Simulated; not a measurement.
Input file:

```yaml
crystal:
  periodic: [false, false, false]
  atoms:
    - {symbol: B, position_ang: [0.000000, 0.000000, 0.342609]}
    - {symbol: S, position_ang: [0.000000, 0.000000, -3.541643]}
    - {symbol: H, position_ang: [0.000000, 0.000000, 3.199034]}
basis:
  gaussian: {orbitals: def2-TZVPP}
correlation: {method: fci, electrons: all}
output: {forces: true}
```

```sh
$ dft run in.yaml --threads 1 --pin off --events-out ev --progress --plain --max-ram 2393MiB
```

Q: One thing in this input was set wrong on purpose, beside settings that are merely unusual. What is the gravest fault, and what does the program do?

A: Too large for memory. How the run ends: out of memory.
```
922 factors; integrals over basis functions are off by at most 2.5e-7 eV
mean field evaluation 1: about -11472.9964 eV, gradient 3.6e1 eV
mean field evaluation 2: about -11472.9969 eV, gradient 3.6e1 eV
mean field evaluation 4: about -11487.2828 eV, gradient 3.0e1 eV
mean field evaluation 8: about -11493.5551 eV, gradient 1.8e0 eV
mean field evaluation 16: about -11493.5693 eV, gradient 1.4e-4 eV
mean field evaluation 32: about -11493.3396 eV, gradient 1.3e1 eV
mean field evaluation 64: about -11493.5693 eV, gradient 2.2e-3 eV
mean field evaluation 96: about -11493.5693 eV, gradient 1.0e-4 eV
mean field evaluation 128: about -11480.0131 eV, gradient 1.8e1 eV
mean field evaluation 160: about -11493.5500 eV, gradient 1.9e0 eV
mean field -11493.59864371 eV, -422.3819595152 hartree, gradient 1.5e-6 eV, S^2 0.000000; 9 other end points of the search recorded, 0 dependent functions left out; unrestricted orbitals would lower it
mean field evaluation 192: about -11497.3595 eV, gradient 1.4e-2 eV
unrestricted determinant -11497.35952751 eV, -422.5201694458 hartree, S^2 1.9541
reference -11493.59864371 eV, -422.3819595152 hartree; 11, 11 occupied and 76, 76 virtual orbitals, 922 factors
Error: with the densities for the forces the run needs 4.69 GiB of the host's memory, and 2.33 GiB are given
refused for memory
```

Cost: the calculation behind this (3 atoms in its input) lasted 4 s of wall time on one thread of Arm Neoverse V1. The machine was shared, so the time is rough. The program was a development build.
